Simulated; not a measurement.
The input (input.yaml):

```yaml
crystal:
  periodic: [false, false, false]
  atoms:
    - { symbol: B, position_ang: [0.564618, 0.153698, 0.116403] }
    - { symbol: F, position_ang: [-0.064068, -0.936727, 0.694773] }
    - { symbol: "N", position_ang: [1.927394, -0.000793, -0.249214] }
    - { symbol: H, position_ang: [2.256376, -1.060384, -0.075052] }
    - { symbol: H, position_ang: [2.558102, 0.669616, -0.735342] }
    - { symbol: H, position_ang: [0.114628, 1.212033, 0.200333] }
basis:
  gaussian: { orbitals: def2-mTZVP }
hamiltonian:
  xc: lda
md:
  timestep: 2.5
  n_steps: 40
  ensemble: nvt_nose_hoover
  temperature: 200.0
  initial_velocities: maxwell_boltzmann
  seed: 22749
```

Launched with:

```bash
$ dft run input.yaml --threads 2 --pin off --max-ram 3072MiB --backend cpu --events-out ev --progress --plain --runs-dir out
```

Hardware: 2 threads of Arm Neoverse N1, with other jobs on the host.

Problem. Roughly how long does this run take, and how much memory?

Solution. 27 s, with a peak of 0.1 GiB, for 41 ionic steps.
